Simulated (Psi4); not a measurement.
# C4H6 (2-butyne) at CCSD(T)/cc-pVDZ

What is the energy change on altering one bond length of C4H6 (2-butyne) at CCSD(T)/cc-pVDZ? 

The calculation is run with Psi4 1.11.

2 further runs of the same task are left out: 2 set aside as unsound or not needed.

## 1. The structure to begin with

C4H6: 10 atoms, total charge 0, spin state singlet. SMILES: `CC#CC`. The shape is that of a PBE0-D4/def2-TZVP optimisation.

Bond lengths: C1–C2 1.451 Å, C2–C3 1.202 Å, C3–C4 1.451 Å, C1–H5 1.093 Å, C1–H6 1.093 Å, C1–H7 1.093 Å, C4–H8 1.093 Å, C4–H9 1.093 Å, C4–H10 1.093 Å. Some angles: C1–C2–C3 180.0°, C2–C3–C4 180.0°, C2–C1–H5 111.1°, C2–C1–H6 111.1°, C2–C1–H7 111.1°, C3–C4–H8 111.1°, C3–C4–H9 111.1°, C3–C4–H10 111.1°, H5–C1–H6 107.8°, H5–C1–H7 107.8°.

## 2. A single-point energy at CCSD(T)/cc-pVDZ

The input, c4h6.dat:

```
memory 1600 MB

molecule m {
  0 1
  C     -0.988400     1.211300    -1.318100
  C     -0.283900     0.351000    -0.385600
  C      0.299800    -0.361500     0.386500
  C      1.005100    -1.221500     1.318700
  H     -1.555600     0.623200    -2.044200
  H     -1.691300     1.865400    -0.795800
  H     -0.291300     1.844700    -1.872600
  H      2.083000    -1.195200     1.139600
  H      0.830200    -0.909200     2.351500
  H      0.675500    -2.259300     1.223000
  units angstrom
  symmetry c1
}

set {
  puream true
  e_convergence 1e-09
  d_convergence 1e-08
  scf_type pk
  num_frozen_docc 4
}

energy("ccsd(t)/cc-pVDZ")
```

Launch:

```bash
$ psi4 -i c4h6.dat -o c4h6.out -n 1
```

c4h6.out:

```text
[...]
  Running in c1 symmetry.
[...]
  Nuclear repulsion =  100.368215738223157
[...]
  Multiplicity = 1
[...]
  Nalpha       = 15
  Nbeta        = 15
[...]
    Number of basis functions: 86
[...]
   @RHF iter   1:  -154.81710496125129   -8.03099e-01   4.28043e-03 DIIS/ADIIS
[...]
   @RHF iter  10:  -154.92087190767512   -6.53699e-12   6.34590e-09 DIIS
[...]
    Orbital Energies [Eh]
    ---------------------
    Doubly Occupied:
       1A    -11.247383     2A    -11.247374     3A    -11.219825
       4A    -11.216103     5A     -1.062517     6A     -1.002422
       7A     -0.913695     8A     -0.651802     9A     -0.595387
      10A     -0.588388    11A     -0.588363    12A     -0.570957
      13A     -0.570929    14A     -0.358733    15A     -0.358729
[...]
  @RHF Final Energy:  -154.92087190767512
   => Energetics <=
    Nuclear Repulsion Energy =            100.3682157382231566
    One-Electron Energy =                -406.1929605905069707
    Two-Electron Energy =                 150.9038729446086791
    Total Energy =                       -154.9208719076751208
[...]
 Multipole Moments:
 ------------------------------------------------------------------------------------
     Multipole            Electronic (a.u.)      Nuclear  (a.u.)        Total (a.u.)
 ------------------------------------------------------------------------------------
 L = 1.  Multiply by 2.5417464519 to convert [e a0] to [Debye]
 Dipole X            :         -0.0009968            0.0013321            0.0003353
 Dipole Y            :         -0.0004025            0.0005412            0.0001387
 Dipole Z            :          0.0004976           -0.0006244           -0.0001268
 Magnitude           :                                                    0.0003844
[...]
      * MP2 total energy                      = -155.457947032937682
[...]
      * CCSD total energy                     = -155.499445054399388
[...]
      * CCSD(T) total energy                  = -155.519893084059277
[...]
```

Wall time 45 s (1 thread of Intel Xeon Platinum 8259CL at 2.50GHz (Skylake/Cascade Lake), shared host); peak memory 0.58 GiB.

## 3. The distorted shape at the same level

The input, input.in:

```
memory 1600 MB

molecule {
  C     -1.833776     2.243631    -2.437069
  C     -0.283900     0.351000    -0.385600
  C      0.299800    -0.361500     0.386500
  C      1.005100    -1.221500     1.318700
  H     -2.400976     1.655531    -3.163169
  H     -2.536676     2.897731    -1.914769
  H     -1.136676     2.877031    -2.991569
  H      2.083000    -1.195200     1.139600
  H      0.830200    -0.909200     2.351500
  H      0.675500    -2.259300     1.223000
  symmetry c1
}

set puream true
set e_convergence 1e-09
set d_convergence 1e-08
set scf_type pk
set num_frozen_docc 4

e_tot, wfn = energy("ccsd(t)/cc-pVDZ", return_wfn=True)
print_variables()
```

Launch:

```bash
$ psi4 input.in input.out -n 1
```

input.out:

```text
[...]
  Running in c1 symmetry.
[...]
  Nuclear repulsion =   84.645854054160054
[...]
  Multiplicity = 1
[...]
  Nalpha       = 15
  Nbeta        = 15
[...]
    Number of basis functions: 86
[...]
   @RHF iter   1:  -154.52966548390995   -1.32237e+00   4.50970e-03 DIIS/ADIIS
[...]
   @RHF iter  12:  -154.64587143418811   -3.09797e-12   3.04213e-09 DIIS
[...]
    Orbital Energies [Eh]
    ---------------------
    Doubly Occupied:
       1A    -11.404653     2A    -11.219388     3A    -11.193594
       4A    -11.170214     5A     -1.012041     6A     -1.006401
       7A     -0.897694     8A     -0.652693     9A     -0.652664
      10A     -0.596104    11A     -0.551443    12A     -0.551412
      13A     -0.348239    14A     -0.323192    15A     -0.323190
[...]
  @RHF Final Energy:  -154.64587143418811
   => Energetics <=
    Nuclear Repulsion Energy =             84.6458540541600541
    One-Electron Energy =                -374.7776081888157478
    Two-Electron Energy =                 135.4858827004675845
    Total Energy =                       -154.6458714341881091
[...]
 Multipole Moments:
 ------------------------------------------------------------------------------------
     Multipole            Electronic (a.u.)      Nuclear  (a.u.)        Total (a.u.)
 ------------------------------------------------------------------------------------
 L = 1.  Multiply by 2.5417464519 to convert [e a0] to [Debye]
 Dipole X            :         -0.1050663           -1.0544355           -1.1595019
 Dipole Y            :          0.1265800            1.2897920            1.4163720
 Dipole Z            :         -0.1372071           -1.3980751           -1.5352822
 Magnitude           :                                                    2.3890680
[...]
      * MP2 total energy                      = -155.210945894056835
[...]
      * CCSD total energy                     = -155.277698085606033
[...]
      * CCSD(T) total energy                  = -155.331384702997696
[...]
```

Wall time 65 s (1 thread of Intel Xeon Platinum 8259CL at 2.50GHz (Skylake/Cascade Lake), shared host); peak memory 0.59 GiB.

## 4. Summary of results

At CCSD(T)/cc-pVDZ, 4 core orbitals frozen:

| quantity | value |
| --- | --- |
| first shape: total energy | -155.51989 Eh |
| first shape: HOMO energy (Hartree–Fock orbitals) | -9.76 eV |
| first shape: LUMO energy (Hartree–Fock orbitals) | 5.26 eV |
| first shape: HOMO–LUMO gap (Hartree–Fock orbitals) | 15.02 eV |
| first shape: correlation energy (4 core orbitals frozen) | -599.0 mEh |
| first shape: (T) correction | -20.45 mEh |
| first shape: T1 diagnostic | 0.010 |
| distorted shape: total energy | -155.33138 Eh |
| distorted shape: HOMO energy (Hartree–Fock orbitals) | -8.79 eV |
| distorted shape: LUMO energy (Hartree–Fock orbitals) | -1.50 eV |
| distorted shape: HOMO–LUMO gap (Hartree–Fock orbitals) | 7.29 eV |
| distorted shape: correlation energy (4 core orbitals frozen) | -685.5 mEh |
| distorted shape: (T) correction | -53.69 mEh |
| distorted shape: T1 diagnostic | 0.063 |
| energy change with the C1–C2 bond stretched from 1.451 to 3.193 Å | 5.130 eV |

**Reading.** One bond (distorted shape) is far stretched, which a spin-restricted single reference describes badly; perturbation theory on it can break down and give far too much correlation. With the C1–C2 bond stretched from 1.451 to 3.193 Å the energy rises by 5.13 eV (495 kJ/mol). The first shape isn't relaxed at this level, so the change isn't measured from a minimum. A restricted reference can't describe the breaking bond well at this length. The triples (first shape) make up 3.4 % of the correlation energy. The T1 diagnostic (distorted shape) of 0.063 is above the customary mark for such species, so a single reference may not serve. The triples (distorted shape) make up 7.8 % of the correlation energy.
